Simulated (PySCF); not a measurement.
## How strong are the bonds of `c1cn[nH]n1` (C2H3N3)?

Molecule: `c1cn[nH]n1` (C2H3N3). Atom numbers as in the mapped SMILES `[cH:1]1[cH:2][n:3][nH:4][n:5]1`.

Computed at PBE0-D3(BJ)/def2-TZVP // PBE0-D3(BJ)/def2-SVP with PySCF (density fitting, grid level 2). Thermal corrections: PBE0-D3(BJ)/def2-SVP frequencies, unscaled, ideal gas at 298.15 K and 1 bar, quasi-RRHO entropy.

```jsonl
{"bond": "N4–H", "r / Å": "1.014", "radicals": "C1=N[N]N=C1 + H•", "BDE(298 K) / eV": "4.88", "BDFE / eV": "4.49", "D₀ / eV": "4.82", "Dₑ / eV": "5.26"}
{"bond": "C1–H", "r / Å": "1.088", "radicals": "[c]1cn[nH]n1 + H•", "BDE(298 K) / eV": "5.06", "BDFE / eV": "4.67", "D₀ / eV": "4.99", "Dₑ / eV": "5.34"}
```

Homolysis to relaxed radicals in the gas phase; the table need not hold every single bond outside rings.

Weakest of these: N4–H (4.88 eV); strongest: C1–H (5.06 eV).

Caveats: radicals beside a multiple bond are drawn in one resonance form, and their spin spreads.

Timing: the PySCF run behind this (8 atoms in its input) took 8.4 min of wall time on one thread of Arm Neoverse N1, with a peak memory of 0.58 GiB. The host was shared, so the time is rough.
